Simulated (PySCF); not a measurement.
Static polarisabilities and like-pair C6 coefficients by linear response at PBE0/aug-cc-pVTZ (PySCF, frozen core in the response, non-relativistic, gas phase), PBE0-D3(BJ)/def2-TZVP geometries, one conformer each; atomic units unless stated.

| label | species | α | C6 |
| --- | --- | --- | --- |
| P | `CCC(=O)OC` | 58.0 | 1545 |
| Q | `C(=O)(O)CCC` | 58.1 | 1546 |
| R | `C1COCOC1` | 56.2 | 1479 |
| S | `C1OCCOC1` | 56.8 | 1492 |
| T | `O=S=O` | 25.0 | 285.9 |
| U | `CC(C)C(O)=O` | 57.7 | 1529 |

Question: Estimate the unlike-pair coefficients by the rule C6(AB) = 2·C6(AA)·C6(BB) / [C6(AA)·αB/αA + C6(BB)·αA/αB], and compare with the geometric mean, for PQ, PT, QR, QS, QT, QU, RT and SU.

Answer: 
```csv
pair,combination rule,geometric mean,ratio
PQ,1546,1546,1.000
PT,664.7,664.7,1.000
QR,1512,1513,1.000
QS,1519,1519,1.000
QT,664.9,664.9,1.000
QU,1537,1537,1.000
RT,650.2,650.3,1.000
SU,1510,1510,1.000
```

The rule is exact for one-pole polarisabilities and never exceeds the geometric mean; the two meet where both partners have the same effective excitation energy. These unlike-pair values are estimates, not computed integrals.

Time and hardware: 6 timed runs behind this (TDDFT PBE0/aug-cc-pVTZ; inputs of 3 to 14 atoms) took 3.4 to 93 s of wall time each (median 68 s), on 1 to 2 threads of various AMD EPYC and Intel Xeon processors. The hosts were shared with other jobs, which can slow a run.
